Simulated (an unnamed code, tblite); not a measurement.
Cost and result up the ladder for C₅⁻ (5 atoms). The state is a doublet with charge -1. Geometry: PBE-D4/def2-SVPD.

Cartesian coordinates in Å:
```
C 0.832 1.015 0.046
C -0.840 -1.009 -0.031
C -1.667 -2.011 -0.068
C 1.659 2.017 0.086
C 0.016 -0.012 -0.033
```

The unnamed code on 4 threads of Arm Neoverse V2 on a shared host; xTB runs through tblite. Times are rough, summed over both states, and most runs start from the orbitals of an earlier one. RPA@PBE/def2-TZVPD serves as the yardstick here, not as an exact answer. Differences are given only for rows in sets of like size (and for xTB, whose basis is part of the method), since another set adds its own error. The other state is a quartet at its own geometry.

The xTB rows come from tblite. B3LYP takes the VWN-RPA correlation. Correlated methods freeze 5 core orbitals. In CCSD on the charge -1 doublet the largest single amplitude is 0.21, so its Hartree–Fock determinant may place the open shell otherwise than the density functionals do. The structure comes from a short search, and lower isomers may exist.

Run but left out: HF/6-31G, HF/def2-TZVPD, HF/def2-TZVPPD, MP2/def2-TZVPD, MP2/def2-TZVPPD (doublet: ⟨S²⟩ 1.07 to 1.32, where a pure state has 0.75).

Correlated methods converge slowly with the basis.

xTB has no spin-polarisation term.

```
                             level  functions  wall time  quartet − doublet (eV)  difference from RPA@PBE/def2-TZVPD (eV)                                                                                                       remarks
                           GFN1-xTB         20          –                    1.66                                    -0.27                                                                                                             –
                           GFN2-xTB         20          –                    2.03                                     0.09                                                                                                             –
                    B3LYP-D4/6-31G         45      1.4 s                    2.08                                        –                                                          HOMO above zero (doublet), HOMO above zero (quartet)
                 PBE-D4/def2-TZVPD        185      6.7 s                    1.88                                    -0.05                                                                                                             –
              revPBE-D4/def2-TZVPD        185      6.9 s                    1.88                                    -0.05                                                          HOMO above zero (doublet), HOMO above zero (quartet)
               B3LYP-D4/def2-TZVPD        185      9.2 s                    2.09                                     0.16                                                                                                             –
               BHLYP-D4/def2-TZVPD        185       10 s                    1.97                                     0.04                                                                       spin-contaminated (⟨S²⟩ 0.83) (doublet)
           CAM-B3LYP-D4/def2-TZVPD        185       12 s                    2.06                                     0.13                                                                                                             –
                PBE0-D4/def2-TZVPD        185       14 s                    1.98                                     0.05                                                                                                             –
                RPA@PBE/def2-TZVPD        185       17 s                    1.93                                     0.00                                                                                                             –
r2SCAN-D4/def2-TZVPD (with forces)        185       19 s                    1.80                                    -0.13                                                                                                             –
               CCSD(T)/def2-TZVPPD        185     14 min                    2.30                                     0.37  large T1 (0.055) (doublet), spin-contaminated (⟨S²⟩ 1.32) (doublet), spin-contaminated (⟨S²⟩ 4.05) (quartet)
```
